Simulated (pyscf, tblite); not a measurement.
## Routes from `[PH3]` + `[BH]` [singlet]

Candidate steps break at most two bonds and form at most two. Each was searched with GFN2-xTB (tblite) first. Structures and frequencies: ωB97X-D3(BJ)/def2-SVP in PySCF. Energies: ωB97M-D3(BJ)/def2-TZVP, kcal/mol, from the separated reactants, singlet surface; ΔG‡ with ideal gas, 1 atm, RRHO with modes under 100 cm⁻¹ raised to 100, one conformer, R ln 2 for chiral ones without a mode under 150 cm⁻¹.

| products | type | ΔE‡ | ΔE | ΔG‡ 298 K | ΔG‡ 900 K | ν‡ (cm⁻¹) |
|---|---|---|---|---|---|---|
| H₂B–PH₂ | insertion | -7.3 | -91.9 | 2.6 | 20.7 | 1139i |
| HB=PH + H₂ | concerted two-bond exchange | 21.4 | -55.4 | 29.4 | 46.5 | 1610i |

Row 1: On the reactant side the descent ends in an adduct with a B–P contact, 20.3 kcal/mol under the separated species and 10.4 kcal/mol under the saddle at ωB97X-D3(BJ)/def2-TZVP. Row 2: On the reactant side the descent ends in an adduct with a B–P contact, 20.3 kcal/mol under the separated species and 40.4 kcal/mol under the saddle at ωB97X-D3(BJ)/def2-TZVP. 

Candidates for which no direct saddle was found, with how the search ended (this doesn't prove that none exists):
- B–PH₂ + H₂: saddle found joins the same species on both sides

Plain bond fissions and candidates not yet searched are not listed, and one of them may be faster. Each barrier is that of the saddle found; lower ones may exist.
